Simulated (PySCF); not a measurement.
# 1,2-elimination from carbon

Start structure (C2H3Cl2F, singlet), relaxed at PBE0-D4/def2-TZVP:

```
atom    x (Å)    y (Å)    z (Å)
  F1   0.7289  -0.7357  -1.4176
  C2   0.5367   0.2229  -0.4787
 Cl3  -0.0999   1.6819  -1.2525
  H4   1.5097   0.4944  -0.0611
  C5  -0.3602  -0.2826   0.6226
 Cl6  -1.9682  -0.7437   0.0591
  H7  -0.4693   0.4885   1.3837
  H8   0.1043  -1.1663   1.0620
```

The step: C₂H₃Cl₂F (FC(Cl)CCl) → C₂H₂Cl₂ (ClC=CCl) + HF; bonds formed: F1–H8; bonds broken: F1–C2, C5–H8. PySCF 2.14 with density fitting (its default auxiliary sets; JK sets also for MP2 and CCSD(T)); basis: def2-TZVPP and def2-QZVPP; cores frozen in the correlated methods. Extrapolation: Hartree–Fock as exp(−7.88 √X), correlation as X^−2.97. Energies below are by CCSD(T) at an estimated basis limit (MP2 extrapolated from triple and quadruple zeta, plus CCSD(T) − MP2 in triple zeta).

(1) What are the electronic barrier and the energy of the step, from the start structure to the end structure? (To be estimated.)

The T1 diagnostic stays at or below 0.019.

Answers

(1) The calculation gives: Barrier 67.81 kcal/mol; step energy 11.14 kcal/mol (uphill); reverse barrier, their difference, 56.67 kcal/mol. Barrier and step energy count from the start structure, the reverse barrier from the end structure.

The saddle point: One imaginary mode of 1805i cm⁻¹.
| pair | start (Å) | saddle (Å) | end (Å) |
| --- | --- | --- | --- |
| F1–H8 | 2.59 | 1.28 | 0.93 |
| F1–C2 | 1.36 | 1.94 | 3.16 |
| C5–H8 | 1.09 | 1.31 | 2.28 |

Zero-point energy (harmonic, PBE0-D4): ZPE is 31.69 kcal/mol at the start and 26.91 kcal/mol at the saddle, so the barrier goes from 67.81 to 63.03 kcal/mol.

First-order rate constant out of the start structure at 298 K by transition-state theory, with harmonic vibrational free energies alone and no tunnelling: ΔA‡ = 63.04 kcal/mol, so k = (kB T/h) exp(−ΔA‡/kB T) ≈ 10^-33 s⁻¹ (an order of magnitude at best: rotation, the number of equivalent paths and anharmonicity are left out).

For scale, one of the runs: CCSD(T)/def2-TZVPP, 219 basis functions, launched by `OMP_NUM_THREADS=4 python run.py`. Hardware: 4 CPU threads of an Arm Neoverse V2, shared host. Wall time 14 min; peak host memory 4 GiB.
